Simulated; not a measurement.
Basis-set series for C$_{2}$H$_{3}$NO, SMILES `NC=C=O`. The species carries charge 0 and has multiplicity 1. The structure was optimised at the PBE0-D4/def2-TZVP level. It is one conformer, not always the lowest.

```csv
atom,x (Å),y (Å),z (Å)
N1,0.819,-0.547,0.593
C2,-0.506,-0.234,0.168
C3,-0.737,0.701,-0.729
O4,-0.911,1.530,-1.521
H5,1.406,-0.902,-0.147
H6,1.284,0.219,1.059
H7,-1.356,-0.767,0.579
```

```json
{"functional": "PBE0-D4", "basis": "def2-TZVPP", "functions": "166", "energy (Eh)": "-207.79399", "HOMO (eV)": "-6.79", "LUMO (eV)": "-1.09"}
{"functional": "PBE0-D4", "basis": "def2-QZVPP", "functions": "318", "energy (Eh)": "-207.80544", "HOMO (eV)": "-6.83", "LUMO (eV)": "-1.15"}
{"functional": "ωB97M-V", "basis": "def2-TZVPP", "functions": "166", "energy (Eh)": "-207.95716", "HOMO (eV)": "-9.02", "LUMO (eV)": "1.16"}
{"functional": "ωB97M-V", "basis": "def2-QZVPP", "functions": "318", "energy (Eh)": "-207.96792", "HOMO (eV)": "-9.06", "LUMO (eV)": "1.02"}
```

Give the rows for def2-SVP. (Best estimate.)

Computed: 
```
functional     basis  functions  energy (Eh)  HOMO (eV)  LUMO (eV)
   PBE0-D4  def2-SVP         71   -207.55198      -6.67      -0.94
   ωB97M-V  def2-SVP         71   -207.70665      -8.87       1.41
```

Positive LUMOs are unbound and depend on the basis.

Wall times of runs on this molecule (7 atoms): PBE0-D4/def2-SVP single point, 0.6 s; wB97M-V/def2-SVP single point, 2.4 s; PBE0-D4/def2-QZVPP single point, 3.6 s; wB97M-V/def2-TZVPP single point, 5.5 s; wB97M-V/def2-QZVPP single point, 9.5 s; PBE0-D4/def2-TZVP vibrational analysis, 47 s. They ran on 2 threads of Arm Neoverse V2. The hosts were shared, so the times are rough. The program was a development build.
